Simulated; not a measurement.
in.yaml

```yaml
crystal:
  periodic: [false, false, false]
  atoms:
    - {symbol: B, position_ang: [0.000000, 0.000000, 0.000000]}
    - {symbol: B, position_ang: [0.000000, 0.000000, 1.622200]}
basis:
  gaussian: {orbitals: aug-cc-pVTZ}
magnetization: {spin_polarized: false, initial_magnetization: 2}
correlation: {method: fic_mrcisd_q, electrons: outside_noble_gas, active_space: {window: {electrons: 6, orbitals: 8}, shells: [{species: B, l: s, shell: 2}, {species: B, l: p, shell: 2}]}}
```

```sh
$ dft run in.yaml --threads 2 --pin off --events-out ev --progress --plain --max-ram 24576MiB --backend cuda --devices 0, --max-vram 18GiB
```

Log:

```
1019 factors; integrals over basis functions are off by at most 1.7e-7 eV
mean field evaluation 1: about -1335.4275 eV, gradient 5.6e0 eV
mean field evaluation 2: about -1335.4358 eV, gradient 5.6e0 eV
mean field evaluation 4: about -1335.7868 eV, gradient 6.8e-1 eV
mean field evaluation 8: about -1335.7920 eV, gradient 5.8e-4 eV
mean field evaluation 16: about -1336.1418 eV, gradient 3.0e0 eV
mean field evaluation 32: about -1335.4275 eV, gradient 5.6e0 eV
mean field evaluation 64: about -1336.2175 eV, gradient 1.9e-6 eV
mean field evaluation 96: about -1336.3816 eV, gradient 4.1e-1 eV
mean field evaluation 128: about -1335.8213 eV, gradient 4.5e0 eV
mean field evaluation 160: about -1335.7857 eV, gradient 6.9e-1 eV
mean field -1336.39056438 eV, -49.1114474029 hartree, gradient 4.8e-6 eV, S^2 2.000000; 15 other end points of the search recorded, 0 dependent functions left out
reference -1336.39056438 eV, -49.1114474029 hartree; 6, 4 occupied and 86, 88 virtual orbitals, 1019 factors
state -1339.31258114 eV, -49.2188295384 hartree
contracted CI cycle   1: correlation 0.00000000 eV, 0.0000000000 hartree, residual 1.16e1 eV
contracted CI cycle   2: correlation -2.05335649 eV, -0.0754594591 hartree, residual 2.17e0 eV
contracted CI cycle   3: correlation -2.12163423 eV, -0.0779686198 hartree, residual 5.02e-1 eV
contracted CI cycle   4: correlation -2.12513506 eV, -0.0780972730 hartree, residual 1.35e-1 eV
contracted CI cycle   5: correlation -2.12538969 eV, -0.0781066305 hartree, residual 3.87e-2 eV
contracted CI cycle   6: correlation -2.12541219 eV, -0.0781074574 hartree, residual 1.06e-2 eV
contracted CI cycle   7: correlation -2.12541379 eV, -0.0781075160 hartree, residual 2.54e-3 eV
contracted CI cycle   8: correlation -2.12541388 eV, -0.0781075193 hartree, residual 5.89e-4 eV
state -1339.31258114 eV, -49.2188295384 hartree; corrected -1341.53541623 eV, -49.3005172213 hartree
Total energy: -1341.53541623 eV, -49.3005172213 hartree
Checks for a lower state left out: starts, orbital_swaps
```

Ran on 2 threads of AMD EPYC 7R13 with a shared H100 80 GB, shared host: 16 s wall, 0.84 GiB peak host memory.
